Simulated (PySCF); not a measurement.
# AlH2F (SMILES [H][Al]([H])[F]) at MP2/def2-QZVP

Aim: the vertical ionisation energy of AlH2F at MP2/def2-QZVP, from 2 runs. Input form: a Python script.

The calculation is run with PySCF 2.14.0.

### Step 1. The molecule

The species is AlH2F (4 atoms), meant as a singlet with charge 0. SMILES: `[H][Al]([H])[F]`. Geometry: a GFN2-xTB relaxation, a rough one for these elements and not checked as a minimum.

Bond lengths: Al1–F4 1.642 Å, Al1–H2 1.528 Å, Al1–H3 1.528 Å. Angles: H2–Al1–F4 119.2°, H3–Al1–F4 119.2°, H2–Al1–H3 121.7°.

### Step 2. The energy at MP2/def2-QZVP

Input file input.py:

```python
from pyscf import gto, mp

system = gto.M(
    atom='''
Al       0.019600       0.032680       0.000940
H        1.546910      -0.017870       0.014080
H       -0.738990       1.358820      -0.019420
F       -0.827520      -1.373630       0.004400
''',
    charge=0,
    max_memory=1860,
    verbose=4,
    spin=0,
    basis='def2-qzvp',
)

myscf = system.RHF()
myscf.conv_tol = 1e-10
myscf.kernel()
if not myscf.converged:
    myscf = myscf.newton().run(myscf.mo_coeff, myscf.mo_occ)

pt = mp.MP2(myscf, frozen=6).run()
e_tot = pt.e_tot
print('E = %.10f Eh' % e_tot)
```

The run is started by

```console
$ OMP_NUM_THREADS=1 python input.py
```

What it wrote:

```text
PySCF version 2.14.0

[INPUT] num. atoms = 4
[INPUT] num. electrons = 24
[INPUT] charge = 0
[INPUT] spin (= nelec alpha-beta = 2S) = 0
[INPUT] symmetry False subgroup None
[INPUT] Mole.unit = angstrom
[INPUT] Symbol           X                Y                Z      unit          X                Y                Z       unit  Magmom
[INPUT]  1 Al     0.019600000000   0.032680000000   0.000940000000 AA    0.037038632041   0.061756249751   0.001776342557 Bohr   0.0
[INPUT]  2 H      1.546910000000  -0.017870000000   0.014080000000 AA    2.923236239351  -0.033769405846   0.026607343834 Bohr   0.0
[INPUT]  3 H     -0.738990000000   1.358820000000  -0.019420000000 AA   -1.396488708792   2.567797652581  -0.036698481339 Bohr   0.0
[INPUT]  4 F     -0.827520000000  -1.373630000000   0.004400000000 AA   -1.563786162600  -2.595784496486   0.008314794948 Bohr   0.0

nuclear repulsion = 50.3982135964249
number of shells = 59
number of NR pGTOs = 248
number of NR cGTOs = 187
basis = def2-qzvp
ecp = {}

******** <class 'pyscf.scf.hf.RHF'> ********
method = RHF
initial guess = minao
damping factor = 0
level_shift factor = 0
DIIS = <class 'pyscf.scf.diis.CDIIS'>
diis_start_cycle = 1
diis_space = 8
diis_damp = 0
SCF conv_tol = 1e-10
SCF conv_tol_grad = None
SCF max_cycles = 50
direct_scf = True
direct_scf_tol = 1e-13
Set gradient conv threshold to 1e-05
Initial guess from minao.
init E= -342.304097469708
  HOMO = -0.338592138957161  LUMO = 0.00390412873776424  gap/eV = 9.31980
cycle= 1 E= -342.590701552806  delta_E= -0.287  |g|= 0.525  |ddm|=  1.2
  HOMO = -0.453800337042892  LUMO = 0.0237249308100103  gap/eV = 12.99412
cycle= 2 E= -342.629959038861  delta_E= -0.0393  |g|= 0.375  |ddm|= 0.344
  HOMO = -0.451351075956467  LUMO = 0.0292775761543655  gap/eV = 13.07857
cycle= 3 E= -342.648206326049  delta_E= -0.0182  |g|= 0.0298  |ddm|= 0.107
  HOMO = -0.445204998989446  LUMO = 0.0335336837466898  gap/eV = 13.02714
cycle= 4 E= -342.648699272102  delta_E= -0.000493  |g|= 0.00631  |ddm|= 0.0394
  HOMO = -0.445844763255032  LUMO = 0.0332816816047581  gap/eV = 13.03769
cycle= 5 E= -342.648714352178  delta_E= -1.51e-05  |g|= 0.00134  |ddm|= 0.00681
  HOMO = -0.445982235195167  LUMO = 0.0332278535511095  gap/eV = 13.03997
cycle= 6 E= -342.648714936239  delta_E= -5.84e-07  |g|= 0.000233  |ddm|= 0.00121
  HOMO = -0.445993488055549  LUMO = 0.0332242065077814  gap/eV = 13.04018
cycle= 7 E= -342.64871496517  delta_E= -2.89e-08  |g|= 6.63e-05  |ddm|= 0.000248
  HOMO = -0.445993306845345  LUMO = 0.0332252028458961  gap/eV = 13.04020
cycle= 8 E= -342.648714967645  delta_E= -2.47e-09  |g|= 1.52e-05  |ddm|= 8.11e-05
  HOMO = -0.445992714036713  LUMO = 0.033225903050834  gap/eV = 13.04020
cycle= 9 E= -342.648714967792  delta_E= -1.47e-10  |g|= 2.94e-06  |ddm|= 2.23e-05
  HOMO = -0.445992706912143  LUMO = 0.0332259662425496  gap/eV = 13.04020
cycle= 10 E= -342.648714967797  delta_E= -4.77e-12  |g|= 5.27e-07  |ddm|= 3.36e-06
  HOMO = -0.445992729924008  LUMO = 0.0332259681093088  gap/eV = 13.04020
Extra cycle  E= -342.648714967797  delta_E= 5.68e-14  |g|= 2.07e-07  |ddm|= 9.56e-07
converged SCF energy = -342.648714967797

******** <class 'pyscf.mp.mp2.RMP2'> ********
nocc = 6, nmo = 181
frozen orbitals 6
E(RMP2) = -343.017327689823  E_corr = -0.368612722026444
E(SCS-RMP2) = -343.021719446205  E_corr = -0.373004478407951
E_corr(same-spin) = -0.0799970631043639
E_corr(oppo-spin) = -0.28861565892208
E = -343.0173276898 Eh
```

It took 19 s on 1 thread of Arm Neoverse V1, shared host; peak memory 1.4 GiB.

### Step 3. The doublet cation, same level

Input file input.py:

```python
from pyscf import gto, scf, mp

molecule = gto.M(
    atom='Al 0.019600 0.032680 0.000940; H 1.546910 -0.017870 0.014080; H -0.738990 1.358820 -0.019420; F -0.827520 -1.373630 0.004400',
    max_memory=1860,
    verbose=4,
    spin=1,
    charge=1,
    basis='def2-qzvp',
)

mf = scf.UHF(molecule)
mf.conv_tol = 1e-10
mf.kernel()
if not mf.converged:
    mf = mf.newton().run(mf.mo_coeff, mf.mo_occ)

pt = mp.MP2(mf, frozen=6).run()
etot = pt.e_tot
print('E(%s) = %.9f' % ('MP2', etot))
```

The run is started by

```console
$ OMP_NUM_THREADS=1 python input.py
```

What it wrote:

```text
PySCF version 2.14.0

[INPUT] num. atoms = 4
[INPUT] num. electrons = 23
[INPUT] charge = 1
[INPUT] spin (= nelec alpha-beta = 2S) = 1
[INPUT] symmetry False subgroup None
[INPUT] Mole.unit = angstrom
[INPUT] Symbol           X                Y                Z      unit          X                Y                Z       unit  Magmom
[INPUT]  1 Al     0.019600000000   0.032680000000   0.000940000000 AA    0.037038632041   0.061756249751   0.001776342557 Bohr   0.0
[INPUT]  2 H      1.546910000000  -0.017870000000   0.014080000000 AA    2.923236239351  -0.033769405846   0.026607343834 Bohr   0.0
[INPUT]  3 H     -0.738990000000   1.358820000000  -0.019420000000 AA   -1.396488708792   2.567797652581  -0.036698481339 Bohr   0.0
[INPUT]  4 F     -0.827520000000  -1.373630000000   0.004400000000 AA   -1.563786162600  -2.595784496486   0.008314794948 Bohr   0.0

nuclear repulsion = 50.3982135964249
number of shells = 59
number of NR pGTOs = 248
number of NR cGTOs = 187
basis = def2-qzvp
ecp = {}

[... 73 lines left out ...]
converged SCF energy = -342.239000325019  <S^2> = 0.82892714  2S+1 = 2.0774283
[... 1 line left out ...]
******** <class 'pyscf.mp.ump2.UMP2'> ********
nocc = (np.int64(6), np.int64(5)), nmo = (181, 181)
frozen orbitals 6
E(UMP2) = -342.581648448921  E_corr = -0.342648123902235
E(SCS-UMP2) = -342.580918693249  E_corr = -0.341918368229603
E_corr(same-spin) = -0.0799146697535524
E_corr(oppo-spin) = -0.262733454148683
E(MP2) = -342.581648449
```

Run time: 68 s. Hardware: 1 thread of Arm Neoverse V1, shared host; peak memory 2.4 GiB.

### Step 4. Results

Level: MP2/def2-QZVP, 6 core orbitals frozen.

| quantity | value |
| --- | --- |
| singlet AlH2F: total energy | -343.01733 Eh |
| singlet AlH2F: dipole moment (Hartree–Fock density) | 1.35 D |
| singlet AlH2F: HOMO energy (Hartree–Fock orbitals) | -12.14 eV |
| singlet AlH2F: LUMO energy (Hartree–Fock orbitals) | 0.90 eV |
| singlet AlH2F: HOMO–LUMO gap (Hartree–Fock orbitals) | 13.04 eV |
| singlet AlH2F: correlation energy (6 core orbitals frozen) | -368.6 mEh |
| doublet cation: total energy | -342.58165 Eh |
| doublet cation: HOMO energy (Hartree–Fock orbitals) (highest over α and β) | -20.01 eV |
| doublet cation: LUMO energy (Hartree–Fock orbitals) (lowest over α and β) | -10.25 eV |
| doublet cation: correlation energy (6 core orbitals frozen) | -342.6 mEh |
| doublet cation: ⟨S²⟩ of the reference determinant | 0.829 |
| vertical ionisation energy (to the doublet cation) | 11.855 eV |

**Reading.** Removing an electron at fixed nuclei costs 11.86 eV (273 kcal/mol).
